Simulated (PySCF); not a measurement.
Field gradients at the hydrogen positions

Compound: C3H4N2O.
SMILES with atom numbers: `[CH3:1][c:2]1[n:3][cH:4][n:5][o:6]1` (hydrogens: H7, H8, H9 on C1; H10 on C4)

Geometry (PBE0-D3(BJ)/def2-SVP, Å), atoms numbered from 1 in this order:
```xyz
10
C3H4N2O angstrom
C     -1.521   -0.007    0.820
C     -0.141    0.000    0.290
N      0.950    0.417    0.857
C      1.887    0.151   -0.100
N      1.418   -0.391   -1.187
O      0.075   -0.493   -0.932
H     -2.223    0.402    0.080
H     -1.838   -1.036    1.051
H     -1.556    0.590    1.737
H      2.949    0.366    0.013
```

Level: PBE0/pcSseg-1 (PySCF, non-relativistic); Q(2H) = 0.00286 b; rigid geometry, the same for H and D, with no vibrational averaging.

What are Vzz, η and χzz (234.96 MHz × Q × Vzz) at all hydrogens?

```
atom  bonded to  bond length (Å)  Vzz (au)     η  χzz (kHz)
  H7         C1            1.099    0.2899  0.04        195
  H8         C1            1.101    0.2878  0.04        193
  H9         C1            1.096    0.2939  0.03        197
 H10         C4            1.090    0.3034  0.06        204
```

Isolated species at its PBE0-D3(BJ)/def2-SVP geometry, gas phase. These gradients aren't converged with respect to the basis.

Cost: the PBE0/pcSseg-1 NMR shielding run behind this (10 atoms in its input) took 8.2 s of wall time on one thread of Arm Neoverse V1, with a peak memory of 0.59 GiB. The host was shared, so the time is rough.
